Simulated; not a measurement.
input.yaml

```yaml
crystal:
  periodic: [false, false, false]
  atoms:
    - { symbol: Si, position_ang: [0.0, 0.0, 0.0] }
    - { symbol: O, position_ang: [0.0, 0.0, 2.03] }
    - { symbol: H, position_ang: [-0.9095, -0.2814, 2.3671] }
    - { symbol: H, position_ang: [1.3768, 0.0, -0.4862] }
    - { symbol: H, position_ang: [-0.6877, 1.1914, -0.4862] }
    - { symbol: H, position_ang: [-0.6877, -1.1914, -0.4862] }
    - { symbol: S, position_ang: [1.2839, -1.9497, 0.7757] }
    - { symbol: H, position_ang: [0.4989, -3.103, 0.6585] }
    - { symbol: H, position_ang: [0.673, -1.022, 1.8816] }
basis:
  gaussian: { orbitals: def2-SVP }
hamiltonian:
  xc: b3lyp
relax:
  f_tol: 0.15
  max_steps: 25
  restrain:
    - { distance: [0, 6], at: 3.36, k: 30.0 }
    - { distance: [8, 1], at: 2.21, k: 30.0 }
    - { distance: [0, 1], at: 1.68, k: 30.0 }
    - { distance: [8, 6], at: 1.4, k: 30.0 }
```

Launched with:

```bash
$ dft run input.yaml --threads 1 --pin off --max-ram 2048MiB --backend cpu --events-out ev --progress --plain --runs-dir out
```

Hardware: 1 thread of Arm Neoverse V1, with other jobs on the host.

Problem. Roughly how long does this run take, and how much memory?

Solution. 33 s, with a peak of 0.15 GiB, for 11 ionic steps.
